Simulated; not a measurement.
Saddle point of CH₃NO₂, singlet (CH₃NO₂ ([NH][C]([OH])[OH]) → CH₃NO₂ ([NH2][C]([O])[OH]); bonds formed: H1–N5; bonds broken: H1–O2), PBE0-D4/def2-TZVP structure:

H1  (1.059, -0.715, -0.724)
O2  (0.777, -0.989, 0.507)
C3  (-0.019, -0.048, 0.151)
O4  (-0.923, 0.480, 0.952)
N5  (0.226, 0.263, -1.085)
H6  (-0.857, 0.035, 1.806)
H7  (-0.262, 0.975, -1.606)
(Å)

Energies are electronic, without zero-point energy. Barriers and step energies count from the start structure reached by relaxing down the imaginary mode; all methods use the PBE0-D4 structures, on which another method's saddle can fall below an end. Computed with an electronic-structure code (basis: def2-TZVPP, with def2-QZVPP for the basis limit); correlated methods freeze the cores. B3LYP uses VWN-RPA correlation. Extrapolation: Hartree–Fock as exp(−7.88 √X), correlation as X^−2.97.

```json
{"method": "SPW92", "barrier (kJ/mol)": "99.1", "step energy (kJ/mol)": "-80.8"}
{"method": "PBE-D4", "barrier (kJ/mol)": "114.8", "step energy (kJ/mol)": "-80.9"}
{"method": "BLYP-D4", "barrier (kJ/mol)": "126.9", "step energy (kJ/mol)": "-81.2"}
{"method": "r2SCAN-D4", "barrier (kJ/mol)": "128.3", "step energy (kJ/mol)": "-82.1"}
{"method": "B97M-V", "barrier (kJ/mol)": "142.1", "step energy (kJ/mol)": "-80.1"}
{"method": "PBE0-D4", "barrier (kJ/mol)": "130.8", "step energy (kJ/mol)": "-82.0"}
{"method": "B3LYP-D4", "barrier (kJ/mol)": "138.4", "step energy (kJ/mol)": "-82.4"}
{"method": "r2SCAN0-D4", "barrier (kJ/mol)": "138.8", "step energy (kJ/mol)": "-82.7"}
{"method": "BHLYP-D4", "barrier (kJ/mol)": "157.0", "step energy (kJ/mol)": "-83.9"}
{"method": "CAM-B3LYP-D4", "barrier (kJ/mol)": "?", "step energy (kJ/mol)": "-83.4"}
{"method": "wB97X-V", "barrier (kJ/mol)": "?", "step energy (kJ/mol)": "-82.6"}
{"method": "wB97M-V", "barrier (kJ/mol)": "139.0", "step energy (kJ/mol)": "-79.4"}
{"method": "B2PLYP", "barrier (kJ/mol)": "138.4", "step energy (kJ/mol)": "-82.2"}
{"method": "PBE-QIDH", "barrier (kJ/mol)": "?", "step energy (kJ/mol)": "-82.6"}
{"method": "RPA on PBE", "barrier (kJ/mol)": "140.9", "step energy (kJ/mol)": "-73.0"}
{"method": "HF", "barrier (kJ/mol)": "188.0", "step energy (kJ/mol)": "-86.2"}
{"method": "MP2", "barrier (kJ/mol)": "135.0", "step energy (kJ/mol)": "-80.1"}
{"method": "CCSD", "barrier (kJ/mol)": "152.8", "step energy (kJ/mol)": "-76.7"}
{"method": "CCSD(T)", "barrier (kJ/mol)": "143.8", "step energy (kJ/mol)": "-75.6"}
```

Q: Fill in the withheld barriers. (To be estimated.)

A: Computed: CAM-B3LYP-D4 140.0; wB97X-V 139.9; PBE-QIDH 138.1 kJ/mol. Each is the energy of the saddle less that of the start structure, by the same method.

For comparison, the barrier by CCSD(T) at an estimated basis limit (MP2 extrapolated from triple and quadruple zeta, plus CCSD(T) − MP2 in triple zeta) is 142.8 kJ/mol.

No T1 diagnostic of these runs exceeds 0.016. The end structure is not quite a true minimum (one mode of 64i cm⁻¹).

Labels in which every atom is bracketed show which atoms are joined, not bond orders.

For scale, one of the runs: CCSD(T)/def2-TZVPP, 166 basis functions, launched by `dft run in.yaml --threads 2 --pin off --events-out ev --progress --plain --max-ram 4352MiB`. Time: 36 s of wall clock on 2 CPU threads of an Arm Neoverse V1; the host was shared. Peak host memory: 1.5 GiB.
